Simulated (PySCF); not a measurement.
Bonding in 2-methoxyethanol

2-methoxyethanol, C3H8O2.
Atom-mapped SMILES: `[CH3:1][O:2][CH2:3][CH2:4][OH:5]` (hydrogens: H6, H7, H8 on C1; H9, H10 on C3; H11, H12 on C4; H13 on O5)

Cartesian coordinates in Å at the GFN2-xTB level; atoms count from 1:
```xyz
13
C3H8O2 angstrom
C      1.8768    0.5686   -0.2872
O      0.4943    0.4561   -0.4966
C     -0.1137   -0.5267    0.3153
C     -1.6063   -0.5336   -0.0121
O     -2.2115    0.6910    0.3043
H      2.1008    0.8589    0.7470
H      2.3888   -0.3767   -0.5049
H      2.2340    1.3395   -0.9670
H      0.3229   -1.5165    0.1157
H      0.0365   -0.2842    1.3781
H     -2.1146   -1.2978    0.5790
H     -1.7314   -0.7614   -1.0800
H     -1.6809    1.3833   -0.1093
```

Bond orders from the PBE0/pcSseg-1 density (PySCF). The structure is a single GFN2-xTB conformer in the gas phase; no vibrational or solvent corrections.

(1) Where do the orders between heavy atoms depart from those drawn in the SMILES?

(2) Give the Mayer order of every bond between heavy atoms, beside its length.

## Answers

(1) The largest departure is 0.088, at O2–C3 (drawn single, 0.912).

(2) 
```csv
bond,drawn as,length (Å),Mayer order
C1–O2,single,1.403,0.932
O2–C3,single,1.412,0.912
C3–C4,single,1.528,1.039
C4–O5,single,1.402,0.967
```

Bonds between the same two heavy elements. C–O: lowest O2–C3 (0.912, 1.412 Å), highest C4–O5 (0.967, 1.402 Å).

**Question.** And the bonds to hydrogen?

**Answer.** C–H: 0.93 to 0.97 (7 bonds); H–O: 0.95 (1 bond).

**Question.** Sum the orders of all bonds at each heavy atom with more than one neighbour and set the sums beside the valence in the SMILES.

**Answer.** C1 3.827 (drawn 4), O2 1.844 (drawn 2), C3 3.822 (drawn 4), C4 3.900 (drawn 4), O5 1.913 (drawn 2). Orders between atoms that aren't bonded are not in these sums.

For a closed shell the Mayer order of atoms A and B is Σ (PS)μν (PS)νμ over the basis functions μ on A and ν on B, with P the density and S the overlap matrix.

The run behind these numbers computed NMR shieldings as well. The run took 7.8 s of wall time on one thread, Arm Neoverse V2, no GPU (shared host).
